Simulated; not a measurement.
Loss of H2: C4H6F2 → C4H4F2 + H2

Species: C4H6F2 `FC1CCC1F`, singlet; C4H4F2 `FC1=CCC1F`, singlet; H2 (hydrogen), singlet. 

Shapes, held fixed at every level: PBE0-D4/def2-TZVP. Programs: an electronic-structure code. The zero-point and thermal change to 298 K, harmonic and unscaled (PBE0-D4/def2-TZVP), is -28.1 kJ/mol.

Estimate ΔH(298 K) of this reaction.

The highest level, CCSD(T)/CBS estimate, gives ΔH(298 K) = +151.2 kJ/mol; the levels span +143.8 to +173.9. The column of differences is taken from that level and isn't an error. No measured value is set beside it here. The CBS estimate extrapolates MP2 from def2-TZVPP and def2-QZVPP and adds CCSD(T) − MP2 in the triple-zeta set, cores frozen; for H2 it overshoots the exact energy by about 1 mEh. Core time is wall time times threads, on shared x86 and Arm servers, and rough.

| level | kind | ΔH(298 K) (kJ/mol) | less CCSD(T)/CBS estimate | core time (sum over the molecules) |
| --- | --- | --- | --- | --- |
| HF/def2-SVP | Hartree–Fock | +172.5 | +21.3 | – |
| SPW92/def2-TZVPP | LDA | +173.9 | +22.7 | 9.3 s |
| B3LYP-D4/def2-TZVPP | global hybrid | +143.8 | -7.4 | 29 s |
| r2SCAN0-D4/def2-TZVPP | global hybrid | +165.3 | +14.1 | 29 s |
| wB97X-V/def2-TZVPP | range-separated hybrid | +164.8 | +13.6 | 48 s |
| CCSD(T)/def2-SVP | coupled cluster or CI | +159.4 | +8.2 | 50 s |
| CCSD(T)/def2-TZVPP | coupled cluster or CI | +152.0 | +0.8 | 22 min |
| CCSD(T)/CBS estimate | coupled cluster or CI | +151.2 | 0.0 | 25 min |

Timing: 21 of the runs behind this (inputs of 2 to 12 atoms) needed 0.05 s to 2.6 min of wall time each (median 1.7 s), on 2 to 4 threads of AMD EPYC 9R45 or Arm Neoverse V2 (where recorded). Of these: r2SCAN0-D4/def2-TZVPP single point (3 runs), 0.15 to 3.8 s each; CCSD(T)/def2-TZVPP single point (3 runs), 0.1 s to 2.6 min each. The times give a sense of scale, and aren't a controlled comparison. Some hosts were shared, and the program was a development build.
